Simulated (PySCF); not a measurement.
Molecule: Methylthioborine (CB=S, CH$_{3}$BS).

Numbering as in the mapped SMILES `[CH3:1][B:2]=[S:3]` (H(Xn): hydrogen on atom n).

Spin–spin couplings on one PBE0-D3(BJ)/def2-SVP geometry, PySCF, gas phase, non-relativistic, equivalent pairs averaged; isotopes ¹³C, ¹H, ¹¹B, ³³S; basis pcJ-1.

**Question.** How do the couplings (Hz) change with the functional? Times are CPU seconds on shared hosts with different chips, so compare them loosely.

**Answer.** 
```
functional  functions  ¹J(C1,H(C1))  ¹J(C1,B2)  ¹J(B2,S3)  ²J(H(C1),H(C1))  ²J(B2,H(C1))  ²J(C1,S3)  ³J(S3,H(C1))  core-s
        HF        115         157.1      101.5       20.4            -34.2         -19.5       -4.2           4.3     2.6
       LDA        115         101.4       57.4        0.3            -11.0          -4.9       -2.6           0.6     3.7
       PBE        115         121.1       69.4        0.9            -15.5          -7.2       -2.4           0.7     5.5
       KT2        115         127.5       57.2        2.2            -20.8          -7.8       -3.0           1.7     6.1
     B3LYP        115         132.3       76.7        5.0            -17.6          -8.2       -2.3           1.4     4.5
      PBE0        115         124.5       73.5        4.0            -17.9          -8.9       -2.2           1.2     5.5
     B97-2        115         118.7       76.8       11.8            -15.3          -7.3       -2.1           2.0     5.4
 BHandHLYP        115         141.6       84.6        9.3            -21.4         -10.6       -2.2           2.1     5.7
 CAM-B3LYP        115         129.8       75.6        4.1            -18.0          -8.6       -1.9           1.2     7.2
```

Hardware used for the timed runs behind this: one thread of Arm Neoverse V1 (where recorded). Some machines were shared with other jobs.
